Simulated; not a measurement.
Reactions of C3H6FNO, SMILES `C=NC(C)(O)F`.

Program: an electronic-structure code. Geometries: PBE0-D4/def2-TZVP. ΔE: electronic, gas phase. CCSD(T)/CBS adds triple-zeta CCSD(T) − MP2 to the extrapolated MP2 energy (def2 sets, frozen cores). This one scheme is used for every species, atoms too. No spin–orbit coupling; open shells (•) take unrestricted orbitals. Spin–orbit coupling would lower the free atoms: a little for C, F, O. One conformer a species, not always the lowest.

(1) Order these by ΔE at CCSD(T)/CBS, lowest first. (Best estimate.)
A. `C=NC(C)(O)F` → 3 C• + F• + 6 H• + N• + O•
B. `C=NC(C)(O)F` → `CN1COC1F`
C. `C=NC(C)(O)F` → `CC(F)C(=N)O`
D. `C=NC(C)(O)F` → `CC(F)OC=N`
E. `C=NC(C)(O)F` → `C=NC(F)OC`
F. `C=NC(C)(O)F` + H–F → `CC(O)(F)F` + `C=N`
G. `C=NC(C)(O)F` → `NC/C(O)=C\F`

Largest T1 diagnostic: 0.013, for `CC(F)OC=N`.

Answers

(1) C (-7.5 kcal/mol), D (-2.7 kcal/mol), F (-0.4 kcal/mol), G (+11.9 kcal/mol), E (+17.6 kcal/mol), B (+20.9 kcal/mol), A (+1149.6 kcal/mol).

Wall-clock times of runs on species here: PBE0-D4/def2-TZVP vibrational analysis (4 runs), 1.2 s to 2.6 min each. They ran on 2 to 4 threads of Arm Neoverse V1 (where recorded). Some shared hosts; development build.
